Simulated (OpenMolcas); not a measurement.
# [SiH3]− (SMILES [SiH3-]): a chain of runs, part 2 of 2

OpenMolcas 26.06. Earlier steps stand in the parts before.

## (5) A geometry optimisation at CASSCF(8,7)/ANO-L-VDZP (4 states averaged, root 2) (run 14)

struct.xyz reads:

```xyz
4

Si     0.539700    -0.050700    -0.300900
H      0.426600     0.622300     1.085900
H     -0.298500    -1.283700     0.106800
H     -0.667800     0.712200    -0.891800
```

step14.inp reads:

```
* H3Si CASSCF

&GATEWAY
 Coord
 struct.xyz
 Basis
 ANO-L-VDZP
 Group
 NoSym
>>> COPY $CurrDir/step2.RasOrb $Project.RasOrb
>>> EXPORT MOLCAS_MAXITER=40
>>> Do While

&SEWARD

&RASSCF
 FileOrb
 $Project.RasOrb
 Spin
 1
 Nactel
 8 0 0
 Inactive
 5
 Ras2
 7
 CIRoot
 4 4 1
 RlxRoot
 2
 OrbListing
 Nothing
 OrbAppear
 Compact

&SLAPAF
>>> EndDo
```

Run with:

```
$ export MOLCAS_MEM=1860
$ pymolcas step14.inp > step14.log
```

The program printed:

```text
--- Start Module: gateway ---

                                              &GATEWAY

                       available to each process: 1.9 GB of memory, 1 thread

++    Symmetry information:
      ---------------------

                    Character Table for C1

                             E
                    a        1  x, y, xy, Rz, z, xz, Ry, yz, Rx, I
--

++    Basis set information:
      ----------------------

      Basis set label: SI.ANO-L...4S3P1D.

      Electronic valence basis set:
      ------------------
      Associated Effective Charge  14.000000 au
      Associated Actual Charge     14.000000 au
      Nuclear Model: Point charge

      Shell  nPrim  nBasis  Cartesian Spherical Contaminant
         s      17       4        X
         p      12       3        X
         d       5       1                 X

      Basis set label: H.ANO-L...2S1P.

      Electronic valence basis set:
      ------------------
      Associated Effective Charge   1.000000 au
      Associated Actual Charge      1.000000 au
      Nuclear Model: Point charge

      Shell  nPrim  nBasis  Cartesian Spherical Contaminant
         s       8       2        X
         p       4       1        X
--

++    Molecular structure info:
      -------------------------

                    ************************************************
                    **** Cartesian Coordinates / bohr, angstrom ****
                    ************************************************

     Center  Label                x              y              z                     x              y              z
        1      SI1              1.019885      -0.095809      -0.568619              0.539700      -0.050700      -0.300900
        2      H2               0.806157       1.175977       2.052054              0.426600       0.622300       1.085900
        3      H3              -0.564083      -2.425841       0.201823             -0.298500      -1.283700       0.106800
        4      H4              -1.261959       1.345863      -1.685258             -0.667800       0.712200      -0.891800

                    ***************************************
                    *    InterNuclear Distances / bohr    *
                    ***************************************

               1 SI1           2 H2            3 H3            4 H4
    1 SI1      0.000000
    2 H2       2.920795        0.000000
    3 H3       2.920888        4.274811        0.000000
    4 H4       2.920978        4.274747        4.274793        0.000000

                    *******************************************
                    *    InterNuclear Distances / angstrom    *
                    *******************************************

               1 SI1           2 H2            3 H3            4 H4
    1 SI1      0.000000
    2 H2       1.545618        0.000000
    3 H3       1.545667        2.262132        0.000000
    4 H4       1.545715        2.262099        2.262123        0.000000

                    **************************************
                    *    Valence Bond Angles / degree    *
                    **************************************
                          Atom centers                 Phi
                      2 H2       1 SI1      3 H3        94.07
                      2 H2       1 SI1      4 H4        94.07
                      3 H3       1 SI1      4 H4        94.07
--

            Nuclear Potential Energy             15.08098368 au

--- Stop Module: gateway /rc=_RC_ALL_IS_WELL_ ---

>>> COPY step2.RasOrb step14.RasOrb

>>> EXPORT MOLCAS_MAXITER = 40

--- Start Module: seward ---

                                              &SEWARD

                       available to each process: 1.9 GB of memory, 1 thread

               SEWARD will generate:
                  Multipole Moment integrals up to order  2
                  Kinetic Energy integrals
                  Nuclear Attraction integrals (point charge)
                  One-Electron Hamiltonian integrals
                  Velocity integrals
                  Orbital angular momentum around (  0.8873  -0.0833  -0.4947 )
                  Velocity quadrupole around (  0.8873  -0.0833  -0.4947 )
                  Two-Electron Repulsion integrals

                   Integrals are discarded if absolute value <: 1.00E-14
                   Integral cutoff threshold is set to       <: 1.00E-16

            Nuclear Potential Energy             15.08098368 au

      Basis set specifications :
      Symmetry species         a
      Basis functions           33

--- Stop Module: seward /rc=_RC_ALL_IS_WELL_ ---
--- Module seward spent 1 second ---

--- Start Module: rasscf ---

                                              &RASSCF

                       available to each process: 1.9 GB of memory, 1 thread

      Header of the ONEINT file:
      --------------------------

      OrdInt status: non-squared

      Cartesian coordinates in angstrom:
      -----------------------------------------------------
      No.  Label        X            Y            Z
      -----------------------------------------------------
       1   SI1        0.53970000  -0.05070000  -0.30090000
       2   H2         0.42660000   0.62230000   1.08590000
       3   H3        -0.29850000  -1.28370000   0.10680000
       4   H4        -0.66780000   0.71220000  -0.89180000
      -----------------------------------------------------
      Nuclear repulsion energy =   15.08098368

++    Wave function specifications:
      -----------------------------

[... 64 lines left out ...]
                                         RASSCF iterations: Energy and convergence statistics
[... 21 lines left out ...]
      energy=    -290.663259
[... 7 lines left out ...]
      conf/sym  1111111     Coeff  Weight
[... 16 lines left out ...]
      printout of CI-coefficients larger than  0.05 for root  4
[... 11 lines left out ...]
      Natural orbitals and occupation numbers for root  2
[... 12 lines left out ...]
++    Final optimization conditions:
[... 17 lines left out ...]
::    RASSCF root number  2 Total energy:   -290.46991266
[... 31 lines left out ...]
      Dipole Moment (debye):
[... 157 lines left out ...]
      Dipole Moment (debye):
[... 130 lines left out ...]
      Natural orbitals for root   2 are written to the RASORB.2 file
[... 3 lines left out ...]
      Spin density orbitals for root   2 are written to the SPDORB.2 file
[... 63 lines left out ...]
     Natural orbitals are used in the last CI
[... 15 lines left out ...]
      Perturbation no:    1 converged in   26 steps.
[... 87 lines left out ...]
 Convergence criterion on step/parameter<=: 3.0E-04
[... 40 lines left out ...]
       +  Value      Threshold Converged? +  Value      Threshold Converged? +
[... 111 lines left out ...]
 Convergence not reached yet!
[... 143 lines left out ...]
Iter      Energy       Change     Norm      Max    Element    Max     Element     Final Energy Update Update   Index
[... 88 lines left out ...]
       +  Value      Threshold Converged? +  Value      Threshold Converged? +
[... 88 lines left out ...]
 Convergence not reached yet!
[... 147 lines left out ...]
Iter      Energy       Change     Norm      Max    Element    Max     Element     Final Energy Update Update   Index
[... 89 lines left out ...]
       +  Value      Threshold Converged? +  Value      Threshold Converged? +
[... 87 lines left out ...]
 Convergence not reached yet!
[... 145 lines left out ...]
Iter      Energy       Change     Norm      Max    Element    Max     Element     Final Energy Update Update   Index
[... 89 lines left out ...]
       +  Value      Threshold Converged? +  Value      Threshold Converged? +
[... 87 lines left out ...]
 Convergence not reached yet!
[... 145 lines left out ...]
Iter      Energy       Change     Norm      Max    Element    Max     Element     Final Energy Update Update   Index
[... 89 lines left out ...]
       +  Value      Threshold Converged? +  Value      Threshold Converged? +
[... 87 lines left out ...]
 Convergence not reached yet!
[... 145 lines left out ...]
Iter      Energy       Change     Norm      Max    Element    Max     Element     Final Energy Update Update   Index
[... 58 lines left out ...]
       +  Value      Threshold Converged? +  Value      Threshold Converged? +
[... 87 lines left out ...]
 Convergence not reached yet!
[... 145 lines left out ...]
Iter      Energy       Change     Norm      Max    Element    Max     Element     Final Energy Update Update   Index
[... 89 lines left out ...]
       +  Value      Threshold Converged? +  Value      Threshold Converged? +
[... 87 lines left out ...]
 Convergence not reached yet!
[... 145 lines left out ...]
Iter      Energy       Change     Norm      Max    Element    Max     Element     Final Energy Update Update   Index
[... 89 lines left out ...]
       +  Value      Threshold Converged? +  Value      Threshold Converged? +
[... 87 lines left out ...]
 Convergence not reached yet!
[... 145 lines left out ...]
Iter      Energy       Change     Norm      Max    Element    Max     Element     Final Energy Update Update   Index
[... 89 lines left out ...]
       +  Value      Threshold Converged? +  Value      Threshold Converged? +
[... 87 lines left out ...]
 Convergence not reached yet!
[... 145 lines left out ...]
Iter      Energy       Change     Norm      Max    Element    Max     Element     Final Energy Update Update   Index
[... 89 lines left out ...]
       +  Value      Threshold Converged? +  Value      Threshold Converged? +
[... 6 lines left out ...]
 Convergence not reached yet!

*****************************************************************************************************************
*****************************************************************************************************************

++ Geometry section

********************************************************************************
  Geometrical information of the new structure
********************************************************************************

 *********************************************************
 * Nuclear coordinates for the next iteration / bohr     *
 *********************************************************
  ATOM              X               Y               Z
  SI1              0.560583       -0.063902       -0.314636
  H2               1.099192        1.249905        2.170416
  H3              -0.421335       -2.710098        0.142741
  H4              -1.238440        1.524284       -1.998521

 *********************************************************
 * Nuclear coordinates for the next iteration / angstrom *
 *********************************************************
  ATOM              X               Y               Z
  SI1              0.296648       -0.033816       -0.166498
  H2               0.581667        0.661421        1.148535
  H3              -0.222961       -1.434122        0.075535
  H4              -0.655354        0.806616       -1.057572

--
--- Stop Module: slapaf /rc=_RC_CONTINUE_LOOP_ ---

>>> END DO

--- Start Module: seward ---
--- Stop Module: seward /rc=_RC_ALL_IS_WELL_ ---
--- Module seward spent 1 second ---

--- Start Module: rasscf ---
--- Stop Module: rasscf /rc=_RC_ALL_IS_WELL_ ---
           step14.RasOrb.3 step14.RasOrb.4 step14.rasscf.h5 step14.SpdOrb.1 step14.SpdOrb.2 step14.SpdOrb.3 step14.SpdOrb.4 xmldump
--- Module rasscf spent 4 seconds ---

--- Start Module: slapaf ---
--- Stop Module: slapaf /rc=_RC_INVOKED_OTHER_MODULE_ ---

--- Start Module: alaska ---
--- Stop Module: alaska /rc=_RC_INVOKED_OTHER_MODULE_ ---

--- Start Module: mclr ---

--- Stop Module: mclr /rc=_RC_ALL_IS_WELL_ ---

--- Start Module: alaska ---
--- Stop Module: alaska /rc=_RC_ALL_IS_WELL_ ---
--- Module alaska spent 2 seconds ---

>>> EXPORT MOLCAS_TRAP = UNKNOWN_VARIABLE

--- Start Module: slapaf ---

**********************************************************************************************************************
*                                    Energy Statistics for Geometry Optimization                                     *
**********************************************************************************************************************
                       Energy     Grad      Grad              Step                 Estimated   Geom       Hessian
Iter      Energy       Change     Norm      Max    Element    Max     Element     Final Energy Update Update   Index
  1   -290.46991266  0.00000000 0.066778  0.068374 nrc004   0.250457* nrc004     -290.48225316 RS-RFO  None      0
  2   -290.52629012 -0.05637746 0.042529  0.032511 nrc006   0.251939* nrc006     -290.53175531 RS-RFO  BFGS      0
  3   -290.53455858 -0.00826846 0.007882 -0.004603 nrc003  -0.037520  nrc004     -290.53468749 RS-RFO  BFGS      0
[... 36 lines of this table left out ...]
 40   -290.53485978 -0.00020834 0.005810  0.004279 nrc004  -0.047993  nrc006     -290.53491262 RS-RFO  BFGS      0

       +----------------------------------+----------------------------------+
       +    Cartesian Displacements       +    Gradient in internals         +
       +  Value      Threshold Converged? +  Value      Threshold Converged? +
 +-----+----------------------------------+----------------------------------+
 + RMS + 4.3461E-02  1.2000E-03     No    + 2.3720E-03  3.0000E-04     No    +
 +-----+----------------------------------+----------------------------------+
 + Max + 6.1302E-02  1.8000E-03     No    + 4.2786E-03  4.5000E-04     No    +
 +-----+----------------------------------+----------------------------------+

 No convergence after max iterations

*****************************************************************************************************************
*****************************************************************************************************************

++ Geometry section

********************************************************************************
  Geometrical information of the final structure
********************************************************************************

  NOTE: on convergence the final predicted structure will be printed here.
  This is not identical to the structure printed in the head of the output.

 *********************************************************
 * Nuclear coordinates of the final structure / bohr     *
 *********************************************************
  ATOM              X               Y               Z
  SI1              0.609958       -0.081995       -0.346142
  H2               1.062244        1.244233        2.150447
  H3              -0.430377       -2.690668        0.158801
  H4              -1.241825        1.528619       -1.963105

 *********************************************************
 * Nuclear coordinates of the final structure / angstrom *
 *********************************************************
  ATOM              X               Y               Z
  SI1              0.322776       -0.043390       -0.183170
  H2               0.562115        0.658420        1.137967
  H3              -0.227746       -1.423840        0.084034
  H4              -0.657145        0.808911       -1.038831

                    ***************************************
                    *    InterNuclear Distances / bohr    *
                    ***************************************

               1 SI1           2 H2            3 H3            4 H4
    1 SI1      0.000000
    2 H2       2.862935        0.000000
    3 H3       2.853496        4.655966        0.000000
    4 H4       2.939005        4.723444        4.792006        0.000000

                    *******************************************
                    *    InterNuclear Distances / angstrom    *
                    *******************************************

               1 SI1           2 H2            3 H3            4 H4
    1 SI1      0.000000
    2 H2       1.515000        0.000000
    3 H3       1.510005        2.463831        0.000000
    4 H4       1.555254        2.499539        2.535820        0.000000

                    **************************************
                    *    Valence Bond Angles / degree    *
                    **************************************
                          Atom centers                 Phi
                      2 H2       1 SI1      3 H3       109.07
                      2 H2       1 SI1      4 H4       108.99
                      3 H3       1 SI1      4 H4       111.63
--
--- Stop Module: slapaf /rc=_RC_NOT_CONVERGED_ ---

.#######################.
.# Convergence problem #.
.#######################.

    Timing: Wall=355.78 User=320.21 System=34.52
```

Run time: 6 min. Hardware: 1 thread of Intel Xeon Platinum 8259CL at 2.50GHz (Skylake/Cascade Lake), shared host; peak memory 0.37 GiB.

The run stopped without converging.

## (6) The series

| run | level | task | start basis | partner | energy (Eh) | wall time |
| --- | --- | --- | --- | --- | --- | --- |
| 1 | HF/ANO-L-MB | energy | – | base | -290.576234 | 2.4 s |
| 2 | CASSCF(8,7)/ANO-L-VDZP (4 states averaged) | excited | ANO-L-MB | base | -290.663259 | 9 s |
| 3 | PC-NEVPT2(8,7)/ANO-L-VDZP (pt2 variant QD-PC-NEVPT2, 4 states averaged) | excited | – | base | -290.767935 | 7.5 s |
| 4 | PC-NEVPT2(8,7)/ANO-L-VDZP (pt2 variant QD-PC-NEVPT2, 4 states averaged) | excited | – | triplet | -290.631553 | 12 s |
| 5 | CASPT2(8,7)/ANO-L-VDZP (ipea shift 0.25 Eh, pt2 variant XMS, 5 states averaged) | excited | – | base | -290.777300 | 13 s |
| 6 | CASSCF(8,7)/ANO-L-VDZP | scan | – | base | -290.685737 | 26 s |
| 7 | CASSCF(8,7)/ANO-L-VDZP (valence bond yes) | energy | – | base | -290.685732 | 4.2 s |
| 8 | CASSCF(8,7)/ANO-L-VDZP | optimise | – | base | -290.686451 | 35 s |
| 9 | CASSCF(8,7)/ANO-L-VDZP (root 3, 4 states averaged) | gradient | – | base | -290.469907 | 8.1 s |
| 10 | CASSCF(8,7)/ANO-L-VDZP (4 states averaged) | excited | – | base | -290.663259 | 5.1 s |
| 11 | RASSCF(8,7)/ANO-L-VDZP (4 states averaged) | excited | – | base | -290.644626 | 16 s |
| 12 | CASPT2[IPEA 0.1](8,7)/ANO-L-VDZP (ipea shift 0.1 Eh, pt2 variant XMS, 4 states averaged) | excited | – | base | -290.780941 | 8.1 s |
| 13 | MC-PDFT[ftPBE](8,7)/ANO-L-VDZP (hybrid share 0.25, 4 states averaged) | excited | – | base | -291.053211 | 6.3 s |
| 14 | CASSCF(8,7)/ANO-L-VDZP (4 states averaged, root 2) | optimise | – | base | not converged | 6 min |

## (7) Summary of results

The summary covers parts 1 to 2.

```
                                                                                 quantity          value
                  run 13, MC-PDFT[ftPBE](8,7)/ANO-L-VDZP: energy of the lowest of 4 roots  -291.05321 Eh
run 13, MC-PDFT[ftPBE](8,7)/ANO-L-VDZP: lowest excitation energy within this active space        4.81 eV
                                         vertical energy of the triplet above the singlet       3.711 eV
```

What this shows: At this shape the triplet lies 3.71 eV (86 kcal/mol) above the singlet. For an anion a state so high probably lies above electron detachment. In run 1 the basis is minimal, so the values are rough. All runs together took 8.5 min, the longest 6 min. 1 of the 14 runs did not end normally.
